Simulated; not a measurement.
Input file for the program: R-B97M-V/def2-TZVPPD on CH4O (SMILES CO). Files ending in .json are basis or fitting sets from the Basis Set Exchange.

Input:
```yaml
crystal:
  periodic: [false, false, false]
  atoms:
    - {symbol: C, position_ang: [0.73665814, 0.27660955, 0.26199625]}
    - {symbol: O, position_ang: [0.50165710, -0.91355932, 0.98111675]}
    - {symbol: H, position_ang: [-0.19378940, 0.76657654, -0.05503265]}
    - {symbol: H, position_ang: [1.30308861, 0.02065086, -0.63455461]}
    - {symbol: H, position_ang: [1.32656423, 1.00478854, 0.83584063]}
    - {symbol: H, position_ang: [0.00761938, -0.68724467, 1.79612594]}
basis:
  gaussian:
    orbitals: def2-TZVPPD.json
hamiltonian:
  xc: {name: B97M-V}
scf: {lower_state_search: off}
```

The log:

```
WARN dft: RAYON_NUM_THREADS=1 ignored (pool sized by the plan → 1); use --threads N
Functional definition: B97M-V
these checks for a lower state are left out or cut short: stability, starts, cluster_reference, orbital_swaps, neighbouring_geometries, increment
integrals: 0.04 GiB planned
594 factors; their error is unknown
mean field: 0.46 GiB planned
mean field evaluation 1: about -3144.2879 eV, gradient 5.2e1 eV
mean field evaluation 2: about -3134.5485 eV, gradient 8.6e1 eV
mean field evaluation 4: about -3149.6071 eV, gradient 4.6e0 eV
mean field evaluation 8: about -3149.6534 eV, gradient 2.1e-2 eV
mean field evaluation 16: about -3149.6309 eV, gradient 6.4e-5 eV
mean field -3149.63094520 eV, -115.7468023396 hartree, gradient 2.6e-6 eV, S^2 0.000000; 0 other end points of the search recorded, 0 dependent functions left out
reference -3149.63100169 eV, -115.7468044155 hartree; 9, 9 occupied and 136, 136 virtual orbitals, 594 factors
Total energy: -3149.63100169 eV, -115.7468044155 hartree
Checks for a lower state left out: stability, starts, cluster_reference, orbital_swaps, neighbouring_geometries, increment
```

The run converged.

Cost: very roughly 3 core-seconds.
